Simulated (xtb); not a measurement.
CH$_{5}$O, doublet, geometry from GFN2-xTB of the parent state (a state made from the parent by changing its charge; the spin is typed, not shown lowest); GFN0-xTB (xtb).

Here is a job for xtb.
```
$ xtb mol.xyz --gfn 0 --chrg 0 --uhf 1 --json

# file mol.xyz
7

C     -0.01927668     0.75112854     0.00090995
O     -0.01945091    -0.71002909     0.07309383
H     -1.05393514     1.08479565     0.06211764
H      0.89956319    -1.05604335     0.06619891
H      0.52546643     1.12435414     0.86667889
H      0.43988827     1.11244731    -0.91822338
H     -0.53971541    -1.09209225    -0.66698245
```

Q: Write the output that xtb gives for this input, abridged.

A: 
```
   ID    Z sym.   atoms
    1    6 C      1
    2    8 O      2
    3    1 H      3-7

           -------------------------------------------------
          |                Calculation Setup                |
           -------------------------------------------------

           -------------------------------------------------
          |                 G F N 0 - x T B                 |
           -------------------------------------------------

          ...................................................
          :                      SETUP                      :
          :.................................................:
          :  # basis functions                  18          :
          :  # atomic orbitals                  18          :
          :  # shells                           14          :
          :  # electrons                        15          :
          :  electronic temp.          300.0000000     K    :
          :  accuracy                    1.0000000          :
          :  -> integral cutoff          0.2500000E+02      :
          :  -> integral neglect         0.1000000E-07      :
          ...................................................

         :::::::::::::::::::::::::::::::::::::::::::::::::::::
         ::                     SUMMARY                     ::
         :::::::::::::::::::::::::::::::::::::::::::::::::::::
         :: total energy              -8.019610029432 Eh    ::
         :: gradient norm              0.079690763768 Eh/a0 ::
         :: HOMO-LUMO gap              2.150061870965 eV    ::
         ::.................................................::
         :: H0 energy                 -8.079057194825 Eh    ::
         :: repulsion energy           0.090915081515 Eh    ::
         :: electrostat energy        -0.021213445414 Eh    ::
         :: -> Gsolv                   0.000000000000 Eh    ::
         ::    -> Gsasa                0.000000000000 Eh    ::
         ::    -> Gshift               0.000000000000 Eh    ::
         :: dispersion energy         -0.000712042841 Eh    ::
         :: short-range corr.         -0.009542427867 Eh    ::
         :: add. restraining           0.000000000000 Eh    ::
         :: total charge               0.000000000000 e     ::
         :::::::::::::::::::::::::::::::::::::::::::::::::::::

           -------------------------------------------------
          |                Property Printout                |
[...]
        14                          0.1896108               5.1596
        15                          0.2208136               6.0086
        16                          0.2716444               7.3918
        17                          0.2732234               7.4348
        18                          0.3418705               9.3028
      -------------------------------------------------------------
                  HL-Gap            0.0790133 Eh            2.1501 eV
             Fermi-level            0.0000000 Eh            0.0000 eV

     #   Z          covCN         q      C6AA      α(0)
     1   6 C        3.617    -0.214    28.184     7.738
     2   8 O        2.448    -0.487    22.379     6.403
     3   1 H        0.925     0.105     1.742     2.064
     4   1 H        0.803     0.203     1.104     1.651
     5   1 H        0.925     0.105     1.742     2.064
     6   1 H        0.925     0.086     1.916     2.165
     7   1 H        0.803     0.203     1.104     1.651

 Mol. C6AA /au·bohr⁶  :        259.761679
 Mol. C8AA /au·bohr⁸  :       5028.141327
 Mol. α(0) /au        :         23.734580

Wiberg/Mayer (AO) data.
largest (>0.10) Wiberg bond orders for each atom

 ---------------------------------------------------------------------------
     #   Z sym  total        # sym  WBO       # sym  WBO       # sym  WBO
 ---------------------------------------------------------------------------
     1   6 C    3.962 --     3 H    0.986     5 H    0.986     6 H    0.986
                             2 O    0.846
     2   8 O    2.795 --     7 H    0.959     4 H    0.959     1 C    0.846
     3   1 H    1.005 --     1 C    0.986
     4   1 H    1.306 --     2 O    0.959     7 H    0.255
     5   1 H    1.005 --     1 C    0.986
     6   1 H    0.990 --     1 C    0.986
     7   1 H    1.306 --     2 O    0.959     4 H    0.255
 ---------------------------------------------------------------------------

Topologies differ in total number of bonds
Writing topology from bond orders to xtbtopo.mol

 dipole moment from electron density (au)
     X       Y       Z
  -0.0072   0.2232   0.0032  total (Debye):    0.568

           -------------------------------------------------
          | TOTAL ENERGY               -8.019610029432 Eh   |
          | GRADIENT NORM               0.079690763768 Eh/α |
          | HOMO-LUMO GAP               2.150061870965 eV   |
           -------------------------------------------------

normal termination of xtb
```
